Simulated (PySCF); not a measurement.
Isomers of C4H8O, one GFN2-xTB conformer each. Single-point energies are computed at PBE0/pcSseg-1 (PySCF, gas phase, no added dispersion term), electronic only.

| SMILES | GFN2-xTB relative energy (kcal/mol) |
| --- | --- |
| CC(C)C=O | 12.8 |
| C/C=C\CO | 25.3 |
| CCC(C)=O | 5.9 |
| C1CCOC1 | 0.0 |
| COC1CC1 | 22.8 |
| OCC1CC1 | 20.9 |

Conformers: `[CH3:1][CH:2]([CH3:3])[CH:4]=[O:5]` with C1–C2–C4–O5 122°; `[CH3:1]/[CH:2]=[CH:3]\[CH2:4][OH:5]` with C2–C3–C4–O5 -167°, C3–C4–O5–H 56°; `[CH3:1][CH2:2][C:3]([CH3:4])=[O:5]` with C1–C2–C3–C4 169°; `[CH2:1]1[CH2:2][CH2:3][O:4][CH2:5]1` with C5–C1–C2–C3 36°, C1–C2–C3–O4 -31°, C2–C3–O4–C5 12°, C3–O4–C5–C1 12°; `[CH3:1][O:2][CH:3]1[CH2:4][CH2:5]1` with C1–O2–C3–C4 153°; `[OH:1][CH2:2][CH:3]1[CH2:4][CH2:5]1` with H–O1–C2–C3 -54°, O1–C2–C3–C4 85°.

What does PBE0/pcSseg-1 give for the same structures?

```
  SMILES  PBE0/pcSseg-1 E (Eh)  PBE0/pcSseg-1 (kcal/mol)  GFN2-xTB (kcal/mol)  point group
CCC(C)=O            -232.16755                       0.0                  5.9           C1
CC(C)C=O            -232.15497                       7.9                 12.8      near Cs
 C1CCOC1            -232.14966                      11.2                  0.0           C2
C/C=C\CO            -232.12808                      24.8                 25.3           C1
 OCC1CC1            -232.12675                      25.6                 20.9           C1
 COC1CC1            -232.11209                      34.8                 22.8           C1
```

GFN2-xTB puts C1CCOC1 lowest instead; measured from each level's own lowest isomer, the values differ by up to 12.0 kcal/mol (COC1CC1: 22.8 against 34.8). As drawn, the lowest has a C=O bond, which the highest lacks; the highest has a three-membered ring, which the lowest lacks. Neighbours under 2.5 kcal/mol apart (C/C=C\CO and OCC1CC1) can change places with a better method, another conformer or zero-point energy.

Which frontier levels, dipoles and rotational constants go with these structures?

```tsv
SMILES	HOMO (eV, PBE0/pcSseg-1)	LUMO (eV)	dipole (D)	A, B, C (MHz)
CCC(C)=O	-7.21	-0.24	2.85	9426, 3672, 2791
CC(C)C=O	-7.28	-0.56	2.90	7804, 3757, 2844
C1CCOC1	-6.96	1.37	1.86	7198, 7015, 4036
C/C=C\CO	-7.11	0.38	1.82	15164, 2489, 2221
OCC1CC1	-7.66	1.50	1.72	12715, 3220, 2888
COC1CC1	-7.15	1.66	1.30	13221, 3488, 3122
```

Timing: 6 timed runs behind this (PBE0/pcSseg-1 NMR shielding; inputs of 13 atoms) took 8.6 to 13 s of wall time each (median 11 s), on one thread of Intel Xeon Platinum 8259CL (where recorded). Some hosts were shared, so the times are rough.
